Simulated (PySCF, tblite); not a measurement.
# C₄H₈O: deprotonation, part 3 of 3

tblite 0.8.0 and PySCF 2.14.0. Atoms count from 0. Earlier steps stand in the parts before.

## 22. Single point (C4H7O−, CC(C)[C-]=O, multiplicity 1): TPSSh-D3(BJ)/pcseg-1

Geometry: PBE0-D3(BJ)/ma-def2-SVP.

Job settings and geometry (Å):

```
{"job": {"kind": "sp", "xc": "TPSSh", "basis": "pcseg-1", "d3": "d3bj", "grid": 3}, "charge": -1, "multiplicity": 1}
C     -0.397466     1.311463    -0.024314
C      0.147455    -0.058881    -0.397654
C     -0.835747    -1.166472    -0.060381
C      1.490373    -0.266174     0.423624
O      2.512558    -0.070735    -0.232039
H     -0.451156     1.396887     1.078111
H     -1.406720     1.498981    -0.435274
H      0.274235     2.110651    -0.381482
H      0.397162    -0.077915    -1.480435
H     -0.445602    -2.150851    -0.373806
H     -1.823244    -1.020655    -0.535978
H     -0.973375    -1.212826     1.035075
```

The log of the run:

```text
coarse grid: 43208 points
cycle   1  E = -231.6171694519  dE =  3.173e-01  |g| = 8.203e-01  |ddm| = 3.492e+00
cycle   2  E = -229.8999041518  dE =  1.717e+00  |g| = 2.330e+00  |ddm| = 1.332e+01
cycle   3  E = -231.7273235265  dE = -1.827e+00  |g| = 4.385e-01  |ddm| = 1.327e+01
cycle   4  E = -231.7761200673  dE = -4.880e-02  |g| = 1.469e-01  |ddm| = 8.151e-01
cycle   5  E = -231.7815730960  dE = -5.453e-03  |g| = 5.744e-02  |ddm| = 3.747e-01
cycle   6  E = -231.7822881923  dE = -7.151e-04  |g| = 2.342e-02  |ddm| = 1.311e-01
cycle   7  E = -231.7824166961  dE = -1.285e-04  |g| = 4.126e-03  |ddm| = 4.176e-02
cycle   8  E = -231.7824216145  dE = -4.918e-06  |g| = 1.287e-03  |ddm| = 1.619e-02
final grid: 139216 points
cycle   9  E = -231.7824653702  dE =  5.242e-07  |g| = 2.002e-03  |ddm| = 6.469e-03
cycle  10  E = -231.7824633418  dE =  2.028e-06  |g| = 3.601e-03  |ddm| = 9.817e-03
cycle  11  E = -231.7824662893  dE = -2.947e-06  |g| = 6.852e-04  |ddm| = 5.345e-03
cycle  12  E = -231.7824663891  dE = -9.979e-08  |g| = 4.691e-05  |ddm| = 1.124e-03
cycle  13  E = -231.7824663897  dE = -5.698e-10  |g| = 7.585e-06  |ddm| = 7.449e-05
converged SCF energy = -231.7824663897
```

Wall time 7.9 s (1 thread of Arm Neoverse V1, shared host).

## 23. Deprotonation: TPSSh-D3(BJ)/pcseg-1

This step combines the energies above: geometries from PBE0-D3(BJ)/ma-def2-SVP, zero-point and thermal terms from PBE0-D3(BJ)/ma-def2-SVP.

Job settings and geometry (Å):

```
{"job": {"kind": "ac", "geom": {"xc": "PBE0", "basis": "ma-def2-SVP", "d3": "d3bj", "grid": 1}, "hess": 1, "level": {"xc": "TPSSh", "basis": "pcseg-1", "d3": "d3bj", "grid": 3}}, "charge": 0, "multiplicity": 1}
C     -0.333209     1.360146    -0.026786
C      0.130011    -0.044308    -0.414216
C     -0.847751    -1.116217     0.065271
C      1.488126    -0.299352     0.188903
O      2.501096    -0.493788    -0.428988
H     -0.399684     1.471748     1.067887
H     -1.332562     1.561612    -0.441072
H      0.352799     2.132144    -0.406433
H      0.249140    -0.107730    -1.507669
H     -0.537100    -2.122485    -0.253815
H     -1.852833    -0.927750    -0.340977
H     -0.930332    -1.117780     1.164572
H      1.503085    -0.293547     1.313086
```

Output (the driver's rows laid out field by field):

```text
deprotonation site by site, TPSSh-D3(BJ)/pcseg-1 // PBE0-D3(BJ)/ma-def2-SVP

row 1
  formula                 C4H7O
  charge                  -1
  multiplicity            1
  smiles                  CC(C)=C[O-]
  kept                    yes
  pieces                  1
  point_group             Cs
  atom                    1
  element                 C
  electronic              1566.78
  enthalpy                1532.83
  free_energy             1502.17
  share_gas               1.0

row 2
  formula                 C4H7O
  charge                  -1
  multiplicity            1
  smiles                  CC(C)[C-]=O
  kept                    yes
  pieces                  1
  point_group             C1
  atom                    3
  element                 C
  electronic              1714.11
  enthalpy                1680.82
  free_energy             1647.72
  share_gas               3.168e-26
```

Run time: 23 s. Hardware: 1 thread of Arm Neoverse V1, shared host.

Energy needed to remove a proton (kJ/mol, gas phase, 298 K for the thermal columns):

| site | product | electronic | enthalpy | free energy |
| --- | --- | --- | --- | --- |
| C1 | CC(C)=C[O-] | 1566.8 | 1532.8 | 1502.2 |
| C3 | CC(C)[C-]=O | 1714.1 | 1680.8 | 1647.7 |

## 24. Single point (C₄H₈O): BP86/def2-TZVP

Geometry: PBE0-D3(BJ)/ma-def2-SVP.

Settings changed since step 23:

```diff
@@ -1,2 +1,2 @@
-{"job": {"kind": "ac", "geom": {"xc": "PBE0", "basis": "ma-def2-SVP", "d3": "d3bj", "grid": 1}, "hess": 1, "level": {"xc": "TPSSh", "basis": "pcseg-1", "d3": "d3bj", "grid": 3}}, "charge": 0, "multiplicity": 1}
+{"job": {"kind": "sp", "xc": "BP86", "basis": "def2-TZVP", "grid": 3}, "charge": 0, "multiplicity": 1}
 C     -0.333209     1.360146    -0.026786
```

The log of the run:

```text
coarse grid: 10392 points
cycle   1  E = -232.3842319326  dE =  3.625e-01  |g| = 9.040e-01  |ddm| = 2.554e+00
cycle   2  E = -231.3872360233  dE =  9.970e-01  |g| = 2.316e+00  |ddm| = 8.516e+00
cycle   3  E = -232.5140585810  dE = -1.127e+00  |g| = 4.034e-01  |ddm| = 8.005e+00
cycle   4  E = -232.5491892609  dE = -3.513e-02  |g| = 1.412e-01  |ddm| = 3.718e-01
cycle   5  E = -232.5535753794  dE = -4.386e-03  |g| = 3.007e-02  |ddm| = 1.091e-01
cycle   6  E = -232.5537680312  dE = -1.927e-04  |g| = 1.119e-02  |ddm| = 2.780e-02
cycle   7  E = -232.5537968581  dE = -2.883e-05  |g| = 1.484e-03  |ddm| = 1.199e-02
cycle   8  E = -232.5537972434  dE = -3.853e-07  |g| = 5.979e-04  |ddm| = 2.153e-03
final grid: 149024 points
cycle   9  E = -232.5435783968  dE = -7.585e-05  |g| = 8.109e-03  |ddm| = 7.583e-02
cycle  10  E = -232.5435033326  dE =  7.506e-05  |g| = 2.080e-02  |ddm| = 1.858e-02
cycle  11  E = -232.5435895697  dE = -8.624e-05  |g| = 3.350e-03  |ddm| = 1.736e-02
cycle  12  E = -232.5435918868  dE = -2.317e-06  |g| = 4.225e-04  |ddm| = 3.509e-03
cycle  13  E = -232.5435919293  dE = -4.249e-08  |g| = 1.349e-04  |ddm| = 4.846e-04
cycle  14  E = -232.5435919335  dE = -4.263e-09  |g| = 3.459e-05  |ddm| = 1.552e-04
converged SCF energy = -232.5435919335
```

It took 21 s on 1 thread of Arm Neoverse V1, shared host.

## 25. Single point (C4H7O−, CC(C)=C[O-], multiplicity 1): BP86/def2-TZVP

Geometry: PBE0-D3(BJ)/ma-def2-SVP.

Job settings and geometry (Å):

```
{"job": {"kind": "sp", "xc": "BP86", "basis": "def2-TZVP", "grid": 3}, "charge": -1, "multiplicity": 1}
C     -0.130758     1.411851    -0.040643
C      0.137761    -0.050332     0.108946
C     -1.028506    -0.952625     0.345913
C      1.434089    -0.537354     0.027769
O      2.519945     0.081511    -0.166189
H     -0.614341     1.863429     0.855308
H     -0.803925     1.649616    -0.895511
H      0.824179     1.936981    -0.208128
H     -0.695158    -2.002805     0.438116
H     -1.785942    -0.924947    -0.472167
H     -1.596446    -0.711319     1.274842
H      1.488654    -1.662354     0.159656
```

The log of the run:

```text
coarse grid: 9776 points
cycle   1  E = -231.6900724493  dE =  4.461e-01  |g| = 1.078e+00  |ddm| = 2.562e+00
cycle   2  E = -227.6138603634  dE =  4.076e+00  |g| = 3.271e+00  |ddm| = 1.144e+02
cycle   3  E = -231.7530896418  dE = -4.139e+00  |g| = 8.622e-01  |ddm| = 1.143e+02
cycle   4  E = -231.9353322824  dE = -1.822e-01  |g| = 3.706e-01  |ddm| = 1.460e+00
cycle   5  E = -231.9603326027  dE = -2.500e-02  |g| = 2.012e-01  |ddm| = 7.639e-01
cycle   6  E = -231.9691953993  dE = -8.863e-03  |g| = 5.547e-02  |ddm| = 2.121e-01
cycle   7  E = -231.9700573677  dE = -8.620e-04  |g| = 7.419e-03  |ddm| = 1.066e-01
cycle   8  E = -231.9700677499  dE = -1.038e-05  |g| = 4.217e-03  |ddm| = 1.480e-02
cycle   9  E = -231.9700709547  dE = -3.205e-06  |g| = 1.021e-03  |ddm| = 4.913e-03
final grid: 139216 points
cycle  10  E = -231.9581376006  dE = -6.524e-05  |g| = 5.503e-03  |ddm| = 1.053e-01
cycle  11  E = -231.9580900948  dE =  4.751e-05  |g| = 1.536e-02  |ddm| = 2.990e-02
cycle  12  E = -231.9581421031  dE = -5.201e-05  |g| = 2.612e-03  |ddm| = 2.977e-02
cycle  13  E = -231.9581436666  dE = -1.564e-06  |g| = 4.646e-04  |ddm| = 5.375e-03
cycle  14  E = -231.9581437203  dE = -5.363e-08  |g| = 1.361e-04  |ddm| = 6.446e-04
cycle  15  E = -231.9581437248  dE = -4.520e-09  |g| = 5.082e-05  |ddm| = 2.104e-04
converged SCF energy = -231.9581437248
```

Run time: 20 s. Hardware: 1 thread of Arm Neoverse V1, shared host.

## 26. Single point (C4H7O−, CC(C)[C-]=O, multiplicity 1): BP86/def2-TZVP

Geometry: PBE0-D3(BJ)/ma-def2-SVP.

Job settings and geometry (Å):

```
{"job": {"kind": "sp", "xc": "BP86", "basis": "def2-TZVP", "grid": 3}, "charge": -1, "multiplicity": 1}
C     -0.397466     1.311463    -0.024314
C      0.147455    -0.058881    -0.397654
C     -0.835747    -1.166472    -0.060381
C      1.490373    -0.266174     0.423624
O      2.512558    -0.070735    -0.232039
H     -0.451156     1.396887     1.078111
H     -1.406720     1.498981    -0.435274
H      0.274235     2.110651    -0.381482
H      0.397162    -0.077915    -1.480435
H     -0.445602    -2.150851    -0.373806
H     -1.823244    -1.020655    -0.535978
H     -0.973375    -1.212826     1.035075
```

The log of the run:

```text
coarse grid: 9776 points
cycle   1  E = -231.6731033815  dE =  3.450e-01  |g| = 9.908e-01  |ddm| = 2.673e+00
cycle   2  E = -229.2596962435  dE =  2.413e+00  |g| = 2.818e+00  |ddm| = 9.999e+01
cycle   3  E = -231.8047323228  dE = -2.545e+00  |g| = 6.482e-01  |ddm| = 9.991e+01
cycle   4  E = -231.9025085850  dE = -9.778e-02  |g| = 2.126e-01  |ddm| = 1.351e+00
cycle   5  E = -231.9099134685  dE = -7.405e-03  |g| = 1.259e-01  |ddm| = 2.570e+00
cycle   6  E = -231.9138307416  dE = -3.917e-03  |g| = 5.049e-02  |ddm| = 1.394e+00
cycle   7  E = -231.9143859479  dE = -5.552e-04  |g| = 1.391e-02  |ddm| = 4.013e-01
cycle   8  E = -231.9144410443  dE = -5.510e-05  |g| = 2.849e-03  |ddm| = 1.483e-01
cycle   9  E = -231.9144428190  dE = -1.775e-06  |g| = 5.885e-04  |ddm| = 8.167e-03
final grid: 139216 points
cycle  10  E = -231.9044776985  dE = -6.852e-05  |g| = 7.517e-03  |ddm| = 1.341e-01
cycle  11  E = -231.9044081313  dE =  6.957e-05  |g| = 1.975e-02  |ddm| = 5.803e-02
cycle  12  E = -231.9044872363  dE = -7.910e-05  |g| = 3.043e-03  |ddm| = 5.522e-02
cycle  13  E = -231.9044891457  dE = -1.909e-06  |g| = 4.478e-04  |ddm| = 7.499e-03
cycle  14  E = -231.9044891889  dE = -4.321e-08  |g| = 2.148e-04  |ddm| = 4.667e-03
cycle  15  E = -231.9044892017  dE = -1.280e-08  |g| = 4.932e-05  |ddm| = 2.523e-03
cycle  16  E = -231.9044892023  dE = -5.882e-10  |g| = 1.753e-05  |ddm| = 6.170e-04
converged SCF energy = -231.9044892023
```

It took 21 s on 1 thread of Arm Neoverse V1, shared host.

## 27. Deprotonation: BP86/def2-TZVP

This step combines the energies above: geometries from PBE0-D3(BJ)/ma-def2-SVP, zero-point and thermal terms from PBE0-D3(BJ)/ma-def2-SVP.

Job settings and geometry (Å):

```
{"job": {"kind": "ac", "geom": {"xc": "PBE0", "basis": "ma-def2-SVP", "d3": "d3bj", "grid": 1}, "hess": 1, "level": {"xc": "BP86", "basis": "def2-TZVP", "grid": 3}}, "charge": 0, "multiplicity": 1}
C     -0.333209     1.360146    -0.026786
C      0.130011    -0.044308    -0.414216
C     -0.847751    -1.116217     0.065271
C      1.488126    -0.299352     0.188903
O      2.501096    -0.493788    -0.428988
H     -0.399684     1.471748     1.067887
H     -1.332562     1.561612    -0.441072
H      0.352799     2.132144    -0.406433
H      0.249140    -0.107730    -1.507669
H     -0.537100    -2.122485    -0.253815
H     -1.852833    -0.927750    -0.340977
H     -0.930332    -1.117780     1.164572
H      1.503085    -0.293547     1.313086
```

Output (the driver's rows laid out field by field):

```text
deprotonation site by site, BP86/def2-TZVP // PBE0-D3(BJ)/ma-def2-SVP

row 1
  formula                 C4H7O
  charge                  -1
  multiplicity            1
  smiles                  CC(C)=C[O-]
  kept                    yes
  pieces                  1
  point_group             Cs
  atom                    1
  element                 C
  electronic              1537.09
  enthalpy                1503.14
  free_energy             1472.48
  share_gas               1.0

row 2
  formula                 C4H7O
  charge                  -1
  multiplicity            1
  smiles                  CC(C)[C-]=O
  kept                    yes
  pieces                  1
  point_group             C1
  atom                    3
  element                 C
  electronic              1677.96
  enthalpy                1644.67
  free_energy             1611.57
  share_gas               4.29e-25
```

Wall time 62 s (1 thread of Arm Neoverse V1, shared host).

Energy needed to remove a proton (kJ/mol, gas phase, 298 K for the thermal columns):

```csv
site,product,electronic,enthalpy,free energy
C1,CC(C)=C[O-],1537.1,1503.1,1472.5
C3,CC(C)[C-]=O,1678.0,1644.7,1611.6
```

## 28. Summary of results

The summary covers parts 1 to 3.

| quantity | value |
| --- | --- |
| strongest single infrared mode (GFN2-xTB) | 1798 cm⁻¹, 304 km/mol |
| zero-point energy (GFN2-xTB) | 69.5 kcal/mol |
| rotational constants (main isotopes) | 7.70, 3.74, 2.83 GHz |
| ΔH of deprotonation, C1 (wB97X-D3(BJ)/ma-def2-TZVP) | 1539.3 kJ/mol |
| ΔH of deprotonation, C3 (wB97X-D3(BJ)/ma-def2-TZVP) | 1653.7 kJ/mol |
| ΔH of deprotonation, C1 (TPSSh-D3(BJ)/pcseg-1) | 1532.8 kJ/mol |
| ΔH of deprotonation, C3 (TPSSh-D3(BJ)/pcseg-1) | 1680.8 kJ/mol |
| ΔH of deprotonation, C1 (BP86/def2-TZVP) | 1503.1 kJ/mol |
| ΔH of deprotonation, C3 (BP86/def2-TZVP) | 1644.7 kJ/mol |

In words: No mode is imaginary among the 33: a minimum at this level. The strongest single mode, at 1798 cm⁻¹, moves mainly C3 and O4. GFN2-xTB is a fitted tight-binding method: band positions and strengths are rough. Its intensities can rank the bands wrongly. Relaxing lowered the energy by 0.032 eV in 4 steps; the close pair that moved most is C3–H12, from 1.110 to 1.124 Å (PBE0/ma-def2-SVP). At wB97X-D3(BJ)/ma-def2-TZVP the ΔH of deprotonation runs from 1539.3 kJ/mol (C1) to 1653.7 kJ/mol (C3). At TPSSh-D3(BJ)/pcseg-1 the ΔH of deprotonation runs from 1532.8 kJ/mol (C1) to 1680.8 kJ/mol (C3). pcseg-1 has no diffuse functions, so free anions lie too high and their energies here are off. At BP86/def2-TZVP the ΔH of deprotonation runs from 1503.1 kJ/mol (C1) to 1644.7 kJ/mol (C3). def2-TZVP has no diffuse functions, so free anions lie too high and their energies here are off.

The anion's highest level is positive in at least one run, so there the basis alone may hold the extra electron.
